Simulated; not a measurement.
Input file:

```yaml
crystal:
  periodic: [false, false, false]
  atoms:
    - {symbol: P, position_ang: [0.000000, -0.114190, -0.054982]}
    - {symbol: H, position_ang: [0.000000, 0.881205, -1.080538]}
    - {symbol: H, position_ang: [0.000000, 2.627831, 2.770135]}
basis:
  gaussian: {orbitals: cc-pVDZ}
total_charge: 1
correlation: {method: fci, electrons: outside_noble_gas}
```

```sh
$ dft run in.yaml --threads 1 --pin off --events-out ev --progress --plain --max-ram 2393MiB
```

Roughly how long does this take on 1 thread of Arm Neoverse V2, shared host, and how much host memory?

4.7 s wall and 0.23 GiB.

```
468 factors; integrals over basis functions are off by at most 1.2e-7 eV
mean field evaluation 1: about -9284.8498 eV, gradient 1.1e1 eV
mean field evaluation 2: about -9284.8508 eV, gradient 1.1e1 eV
mean field evaluation 4: about -9286.8656 eV, gradient 2.6e0 eV
mean field evaluation 8: about -9286.9394 eV, gradient 9.4e-2 eV
mean field evaluation 16: about -9286.6928 eV, gradient 1.8e0 eV
mean field evaluation 32: about -9286.9206 eV, gradient 1.5e0 eV
mean field -9286.93858557 eV, -341.2886981066 hartree, gradient 2.3e-6 eV, S^2 0.000000; 3 other end points of the search recorded, 0 dependent functions left out; unrestricted orbitals would lower it
unrestricted determinant -9290.79608744 eV, -341.4304586858 hartree, S^2 1.0158
5 core orbitals not correlated: weight in the atoms' cores, before any rotation towards them, 1.000 or more for the frozen orbitals, at most 0.000 for the correlated occupied ones
reference -9286.93858557 eV, -341.2886981066 hartree; 3, 3 occupied and 20, 20 virtual orbitals, 468 factors
state -9293.49905778 eV, -341.5297910135 hartree
Total energy: -9293.49905778 eV, -341.5297910135 hartree
```

Natural occupations: 1.9555 1.9131 1.1172 0.8710 0.0525 0.0346 0.0115 0.0099 0.0086 0.0082 0.0052 0.0042 0.0033 0.0021 0.0011 0.0010 0.0006 0.0002 0.0001 0.0000 0.0000 0.0000 0.0000.
